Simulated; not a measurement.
# C2H4N: ladder of basis sets in Python

How does the energy of C2H4N converge with the basis? Wanted for C2H4N: a ladder of basis sets. SMILES: C=C[NH].

Computed with the Python package of the program. The levels of theory stand in the script.

### Step 1. Starting point

Bond lengths: C1–C2 1.279 Å, C2–N3 1.327 Å, C1–H4 1.035 Å, C1–H5 1.134 Å, C2–H6 1.110 Å, N3–H7 1.087 Å. Angles: C1–C2–N3 125.4°, C1–C2–H6 114.6°, N3–C2–H6 120.0°, C2–C1–H4 122.4°, C2–C1–H5 122.0°, H4–C1–H5 115.6°, C2–N3–H7 105.9°.

No structure file is read: the coordinates are typed or built in the script.

### Step 2. The script

Contents of run_basis.py:

```python
'''Basis-set convergence for C2H4N.'''

import dft as az


def main() -> None:
    geometry_ang = [
        ('C', (-0.8716, 0.2863, -0.3849)),
        ('C', (0.2682, 0.0307, 0.1353)),
        ('N', (0.8146, -1.1747, 0.2372)),
        ('H', (-1.467, -0.4495, -0.8042)),
        ('H', (-1.2782, 1.343, -0.4513)),
        ('H', (0.8135, 0.921, 0.5114)),
        ('H', (1.7818, -1.0248, 0.7108)),
    ]
    system = az.Crystal.molecule()
    for symbol, xyz in geometry_ang:
        system = system.atom(symbol, xyz)

    base = (
        system.calculation()
        .functional('pbe0')
        .spin('collinear', total=1)
    )

    energies = {}
    for basis in ['cc-pVDZ', 'cc-pVTZ']:
        r = base.basis(gaussian=basis).run().report
        size = r['n_frozen'] + r['n_occupied'][0] + r['n_virtual'][0]
        energies[basis] = (r['reference_energy_ev'] / 27.211386246, r['free_energy_ev'] / 27.211386246)
        print(f'{basis:14s} {size:4d} orbitals  reference {energies[basis][0]:14.6f} Ha  total {energies[basis][1]:14.6f} Ha')

    last = energies['cc-pVTZ'][1]
    for basis, (_, total) in energies.items():
        print(f'{basis:14s} lies {27.211386 * (total - last):9.4f} eV above cc-pVTZ')


if __name__ == '__main__':
    main()
```

### Step 3. Launch

Run with:

```console
> python run_basis.py
```

The log of the run:

```text
cc-pVDZ          62 orbitals  reference    -133.125021 Ha  total    -133.125021 Ha
cc-pVTZ         146 orbitals  reference    -133.166515 Ha  total    -133.166515 Ha
cc-pVDZ        lies    1.1291 eV above cc-pVTZ
cc-pVTZ        lies    0.0000 eV above cc-pVTZ
```

Run time: 6.7 s. Hardware: 1 thread of Arm Neoverse V1, shared host; peak memory 0.3 GiB.

### Step 4. The engine's runs

One row for each of the 2 runs:

```tsv
run	basis	energy (eV)	<S²>	SCF cycles	CPU time (s)
1	cc-pVDZ	-3622.5164	0.78	20	2.1
2	cc-pVTZ	-3623.6455	0.78	18	4.1
```

### Step 5. Summary of results

```
     quantity  value
runs compared      2
```

**Reading.** Against cc-pVDZ: cc-pVTZ -41.5 mHa. The last step alone is -41.49 mHa. From the first set to the last the time grows from 2.1 to 4.1 s. Caveats:
- The drop along the ladder measures the basis error, and is no property of the molecule.
- The geometry is a force-field or estimated start, not a minimum of this method, and the last set is no limit. Much of the fall in a total is atomic energy, which cancels in bond and reaction energies.
- The species is open-shell (spin multiplicity 2).
